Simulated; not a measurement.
The C1–C2 bond of C2H4 (SMILES C=C) is stretched (multiplicity 1, the rest rigid).
Geometry at rest (charge 0, multiplicity 1):
```tsv
atom	x (Å)	y (Å)	z (Å)
C	-0.6620	-0.0050	-0.0185
C	0.6620	0.0050	0.0185
H	-1.2392	0.9118	-0.0078
H	-1.2238	-0.9303	-0.0610
H	1.2392	-0.9118	0.0078
H	1.2238	0.9303	0.0610
```

Cores are frozen in the correlated methods.

Run with Gaussian orbitals. Each number belongs to the level named beside it.

FIC-MRCISD+Q on CASSCF(4,4)/cc-pVDZ, total energies (hartree):

| R (Å) | CASSCF | MRCISD | weight c² of the reference |
|---|---|---|---|
| 1.325 | -78.092868 | -78.332582 | 0.91892 |
| 2.318 | -77.889017 | -78.116296 | 0.91519 |
| 4.239 | -77.837560 | -78.055745 | 0.91749 |

**Question.** Add the Davidson correction (E_MRCISD − E_CASSCF)(1 − c²)/c² and give the energies above the first point at the three levels.

**Answer.** 
Corrections (hartree): -0.021152, -0.021063, -0.019621. Above the first point (kcal/mol):
- R = 2.318 Å: CASSCF 127.9, MRCISD 135.7, with the correction 135.8
- R = 4.239 Å: CASSCF 160.2, MRCISD 173.7, with the correction 174.7
